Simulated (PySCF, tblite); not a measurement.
Isomers of C2H5OP, one GFN2-xTB conformer each. Single-point energies are computed at PBE0/pcSseg-1 (PySCF, gas phase, no added dispersion term), electronic only.

Problem. Rank them by PBE0/pcSseg-1 energy, lowest first (kcal/mol).
A. `O=[PH]1CC1`
B. `[CH2:1]=[P:2][CH2:3][OH:4]` with C1–P2–C3–O4 -16°, P2–C3–O4–H -64°
C. `[H]/[P:4]=[CH:3]\[O:2][CH3:1]` with C1–O2–C3–P4 0°

Solution. A (0.0), C (8.8), B (8.9).

As drawn, the lowest has a three-membered ring and a P=O bond, which the highest lacks; the highest has an O–H bond, which the lowest lacks. Neighbours under 2.5 kcal/mol apart ([H]/P=C\OC and C=PCO) can change places with a better method, another conformer or zero-point energy. GFN2-xTB itself gives, in the same order: 0.0, 21.1, 30.5. Both levels put the same isomer lowest; measured from each level's own lowest isomer, the values differ by up to 21.6 kcal/mol (C=PCO: 30.5 against 8.9).

Problem. Which frontier levels, dipoles and rotational constants go with these structures?

Solution. 
| SMILES | HOMO (eV, PBE0/pcSseg-1) | LUMO (eV) | dipole (D) | A, B, C (MHz) |
| --- | --- | --- | --- | --- |
| O=[PH]1CC1 | -7.29 | 0.94 | 3.85 | 14565, 4992, 4660 |
| [H]/P=C\OC | -6.76 | -0.99 | 2.19 | 15787, 3689, 3048 |
| C=PCO | -7.23 | -1.55 | 1.01 | 11057, 4571, 3361 |

Problem. What happens when harmonic zero-point energies from GFN2-xTB frequencies are added?

Solution. 
| SMILES | ZPE (kcal/mol) | electronic (kcal/mol) | with ZPE (kcal/mol) |
| --- | --- | --- | --- |
| O=[PH]1CC1 | 41.2 | 0.0 | 0.0 |
| [H]/P=C\OC | 41.1 | 8.8 | 8.7 |
| C=PCO | 41.4 | 8.9 | 9.0 |

The zero-point energies span 0.3 kcal/mol. The order is unchanged.

Wall times with 9 atoms in the input: PBE0/pcSseg-1 NMR shielding in PySCF (3 runs), 5.8 to 6.7 s each. They ran on one thread of Arm Neoverse V1 or Arm Neoverse V2. The times give a sense of scale. The hosts were shared, so the times are rough.
